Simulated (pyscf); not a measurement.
H₃Si–O–ZnH + HF -> F–ZnH + HO–SiH₃ (four-centre exchange; singlet surface; O–Zn, F–H broken, F–Zn, H–O formed). Single points on ωB97X-D3(BJ)/def2-SVP structures (PySCF, gas phase). Energies in eV from the separated reactants.

```
level                   barrier  reaction energy
----------------------  -------  ---------------
PBE/def2-TZVP                 ?                ?
B3LYP-D3(BJ)/def2-TZVP    -0.40            -0.17
PBE0-D3(BJ)/def2-TZVP     -0.45            -0.14
M06-2X/def2-TZVP          -0.55            -0.11
ωB97M-D3(BJ)/def2-TZVP        ?            -0.17
HF/def2-TZVP              -0.10            -0.17
```

Problem. Complete the blanks.

Solution. 
- PBE/def2-TZVP, barrier: -0.44
- PBE/def2-TZVP, reaction energy: -0.22
- ωB97M-D3(BJ)/def2-TZVP, barrier: -0.39

On the reactant side the descent ends in an adduct with a F–Zn contact, 0.50 eV under the separated species and 0.10 eV under the saddle at ωB97X-D3(BJ)/def2-TZVP. On the product side the descent ends in an adduct with a O–Zn contact, 0.57 eV under the separated species and 0.29 eV under the saddle at ωB97X-D3(BJ)/def2-TZVP. At PBE, B3LYP-D3(BJ), PBE0-D3(BJ), ωB97M-D3(BJ)/def2-TZVP, HF the saddle lies under the separated reactants, which points to a path from their complex (located at ωB97X-D3(BJ) alone). The same holds at M06-2X. All these are single points on the ωB97X-D3(BJ) saddle, not saddles located at each level. At PBE, B3LYP-D3(BJ), PBE0-D3(BJ), M06-2X, ωB97M-D3(BJ) the saddle lies under the separated products, which points to a path from their complex (located at ωB97X-D3(BJ) alone). What is counted as formed (F–Zn) is already present as a longer contact in the reactant adduct; forming that adduct is a step of its own. What is counted as broken (O–Zn) persists as a longer contact in the product adduct; parting that adduct is a step of its own. This is the saddle that the search found; another between the same sides may lie lower. Elements up to Kr have no core potential and no relativistic terms here.
